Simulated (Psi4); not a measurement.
# [CHO3]− (bicarbonate): PBE/aug-pcseg-1 (sweep point 2)

What is the energy change on altering one bond length of [CHO3]− (bicarbonate) at PBE/aug-pcseg-1 (sweep point 2)? 

Program for the calculation: Psi4 1.11.

### 1 Starting point

The species is [CHO3]− (5 atoms), meant as a singlet with charge -1. SMILES: `O=C([O-])O`. Geometry: relaxed at PBE0-D4/def2-TZVPD. This is one conformer, not always the lowest.

Bond lengths: O1–C2 1.247 Å, C2–O3 1.231 Å, C2–O4 1.429 Å, O4–H5 0.962 Å. Angles: O1–C2–O3 132.2°, O1–C2–O4 113.6°, O3–C2–O4 114.3°, C2–O4–H5 101.8°.

### 2 The energy at PBE/aug-pcseg-1 (sweep point 2)

The input, job.in:

```
memory 1600 MB

molecule geom {
  -1 1
  O      0.30405693    -2.11800504    -1.26309294
  C      0.37662242    -0.57277599     0.51362756
  O      1.18126780    -0.73264682     2.68964719
  O     -0.67671093     1.83586893    -0.10582466
  H     -1.18523623     1.58774789    -1.83416818
  units bohr
  symmetry c1
}

set {
  puream               true
  scf_type             pk
  dft_radial_points    99
  dft_spherical_points 590
}

energy_value, wavefunction = energy("pbe/aug-pcseg-1", return_wfn=True)
```

Launch:

```bash
$ psi4 -n 1 job.in job.out
```

job.out:

```text
[...]
  Running in c1 symmetry.
[...]
  Nuclear repulsion =  113.495534096080959
[...]
  Multiplicity = 1
[...]
  Nalpha       = 16
  Nbeta        = 16
[...]
    Number of basis functions: 101
[...]
   @RKS iter   1:  -263.71584594933665   -1.12233e-01   1.03406e-02 ADIIS/DIIS
[...]
   @RKS iter  10:  -264.16964938351470   -1.03870e-07   9.42828e-07 DIIS
[...]
    Orbital Energies [Eh]
    ---------------------
    Doubly Occupied:
       1A    -18.567144     2A    -18.502119     3A    -18.499097
       4A     -9.803251     5A     -0.797362     6A     -0.702330
       7A     -0.676492     8A     -0.316360     9A     -0.210539
      10A     -0.187361    11A     -0.185529    12A     -0.144138
      13A     -0.062851    14A     -0.032180    15A     -0.024671
      16A      0.005270
[...]
  @RKS Final Energy:  -264.16964938351470
   => Energetics <=
    Nuclear Repulsion Energy =            113.4955340960809593
    One-Electron Energy =                -595.4276807466816308
    Two-Electron Energy =                 249.2618994052529047
    DFT Exchange-Correlation Energy =     -31.4994021381669285
    Empirical Dispersion Energy =           0.0000000000000000
    VV10 Nonlocal Energy =                  0.0000000000000000
    Total Energy =                       -264.1696493835146953
[...]
 Multipole Moments:
 ------------------------------------------------------------------------------------
     Multipole            Electronic (a.u.)      Nuclear  (a.u.)        Total (a.u.)
 ------------------------------------------------------------------------------------
 L = 1.  Multiply by 2.5417464519 to convert [e a0] to [Debye]
 Dipole X            :          0.3057856           -0.7201993           -0.4144136
 Dipole Y            :         -0.3732488            0.9626795            0.5894307
 Dipole Z            :          0.5100456           -1.1166492           -0.6066036
 Magnitude           :                                                    0.9418785
[...]
```

Run time: 13 s. Hardware: 1 thread of Intel Xeon Platinum 8488C (Sapphire Rapids), shared host; peak memory 0.67 GiB.

### 3 The distorted shape, same level

The input, cho3.dat:

```
memory 1600 MB

molecule mol {
  -1 1
  O      0.55829313    -1.99395775    -0.39900811
  C      0.63085861    -0.44872870     1.37771239
  O      1.43550399    -0.60859953     3.55373202
  O     -0.42247473     1.95991622     0.75826017
  H     -1.18523623     1.58774789    -1.83416818
  units bohr
  symmetry c1
}

set basis aug-pcseg-1
set puream true
set scf_type pk
set dft_radial_points 99
set dft_spherical_points 590

E, wfn = energy("pbe", return_wfn=True)
print_variables()
```

Launch:

```bash
$ psi4 cho3.dat cho3.out -n 1
```

cho3.out:

```text
[...]
  Running in c1 symmetry.
[...]
  Nuclear repulsion =  111.497552963033968
[...]
  Multiplicity = 1
[...]
  Nalpha       = 16
  Nbeta        = 16
[...]
    Number of basis functions: 101
[...]
   @RKS iter   1:  -263.56258054923524   -1.01648e-01   1.06246e-02 DIIS/ADIIS
[...]
   @RKS iter  12:  -264.09702768198559   -7.49009e-09   1.65822e-07 DIIS
[...]
    Orbital Energies [Eh]
    ---------------------
    Doubly Occupied:
       1A    -18.586670     2A    -18.511274     3A    -18.501537
       4A     -9.805061     5A     -0.784584     6A     -0.683981
       7A     -0.663971     8A     -0.269769     9A     -0.199739
      10A     -0.186832    11A     -0.184608    12A     -0.138790
      13A     -0.053738    14A     -0.036648    15A     -0.028471
      16A      0.005473
[...]
  @RKS Final Energy:  -264.09702768198559
   => Energetics <=
    Nuclear Repulsion Energy =            111.4975529630339679
    One-Electron Energy =                -591.5405752990684505
    Two-Electron Energy =                 247.2963945198080751
    DFT Exchange-Correlation Energy =     -31.3503998657591687
    Empirical Dispersion Energy =           0.0000000000000000
    VV10 Nonlocal Energy =                  0.0000000000000000
    Total Energy =                       -264.0970276819855940
[...]
 Multipole Moments:
 ------------------------------------------------------------------------------------
     Multipole            Electronic (a.u.)      Nuclear  (a.u.)        Total (a.u.)
 ------------------------------------------------------------------------------------
 L = 1.  Multiply by 2.5417464519 to convert [e a0] to [Debye]
 Dipole X            :          0.5067126           -0.8442066           -0.3374939
 Dipole Y            :         -0.4544543            0.9021737            0.4477194
 Dipole Z            :          1.0114012           -1.5381188           -0.5267177
 Magnitude           :                                                    0.7692765
[...]
```

It took 15 s on 1 thread of Intel Xeon Platinum 8488C (Sapphire Rapids), shared host; peak memory 0.67 GiB.

### 4 Outcome

At PBE/aug-pcseg-1 (sweep point 2):

| quantity | value |
| --- | --- |
| first shape: total energy | -264.16965 Eh |
| first shape: HOMO energy | 0.14 eV |
| first shape: LUMO energy | 2.96 eV |
| first shape: HOMO–LUMO gap (to an unbound level, set by the basis) | 2.81 eV |
| distorted shape: total energy | -264.09703 Eh |
| distorted shape: HOMO energy | 0.15 eV |
| distorted shape: LUMO energy | 1.84 eV |
| distorted shape: HOMO–LUMO gap (to an unbound level, set by the basis) | 1.69 eV |
| energy change with the O4–H5 bond stretched from 0.962 to 1.443 Å | 1.976 eV |

In words: With the O4–H5 bond stretched from 0.962 to 1.443 Å the energy rises by 1.98 eV (46 kcal/mol). The first shape isn't relaxed at this level, so the change isn't measured from a minimum. The HOMO (first shape) lies at positive energy, 0.14 eV, as semi-local functionals often give for anions; only total energies tell whether the electron is bound. The HOMO (distorted shape) lies at positive energy, 0.15 eV, as semi-local functionals often give for anions; only total energies tell whether the electron is bound.
